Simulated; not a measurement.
Calculated with an electronic-structure code (gas phase, PBE0-D4/def2-TZVP geometries, no zero-point term in ΔE). CBS: MP2 limit from def2 TZ/QZ plus the TZ coupled-cluster correction, frozen cores. This one scheme is used for every species, atoms too. For atomizations the MP2-based limit and the directly extrapolated one differ by several kJ/mol either way, and by 10 to 25 for some Ge, Se and Sn compounds, so smaller differences from it don't rank the levels. DFT in def2-TZVPP. Open shells (•) are unrestricted, without spin–orbit coupling. Spin–orbit coupling would lower the free atoms: a little for C, O.

Consider the atomization: `C#CC(=O)OC` → 4 C• + 4 H• + 2 O•.

**Question.** What is ΔE at CCSD(T)/CBS? (Best estimate.)

**Answer.** Computed: +4469.7 kJ/mol.

**Question.** What do these levels give: BLYP-D4, B2PLYP, r2SCAN, SCS-MP2/def2-QZVPP, HF/CBS(def2), CCSD/CBS(def2)? (An estimate is asked.)

**Answer.** Computed: BLYP-D4 4526.5, B2PLYP 4450.1, r2SCAN 4502.4, SCS-MP2/def2-QZVPP 4518.1, HF/CBS(def2) 3106.3, CCSD/CBS(def2) 4369.9 kJ/mol.

Largest T1 diagnostic among the species: 0.016.

From PBE to PBE0 (25 % exact exchange), in def2-TZVPP and without D4, ΔE moves by −153.9 kJ/mol: exact exchange takes away binding that semilocal exchange gives to molecules. Leaving LDA and LC-ωPBE aside and taking each functional with its dispersion term where it has one, the values, not all of them listed here, spread over 409.6 kJ/mol, from BHLYP-D4 to PBE-D4. LDA lies +625.2 kJ/mol from PBE without D4, its usual overbinding. The D4 term adds +27.8 kJ/mol with B3LYP and +14.6 kJ/mol with PBE0; it sums over pairs of atoms, weighted by their polarisabilities, and B3LYP, whose exchange is more repulsive, gets the larger term.

B3LYP here is the variant with VWN-RPA as its local correlation; programs differ in this.

Wall-clock times of runs on species here (10 atoms): BLYP-D4/def2-TZVPP single point, 1 s; LC-wPBE/def2-TZVPP single point, 1.2 s; PBE0-D4/def2-TZVPP single point, 1.3 s; MP2/def2-QZVPP single point, 12 s; PBE0-D4/def2-TZVP relaxation, 13 s; PBE0-D4/def2-TZVP vibrational analysis, 74 s. They ran on 4 threads of Intel Xeon Platinum 8488C. The hosts were shared with other jobs. The program was a development build.
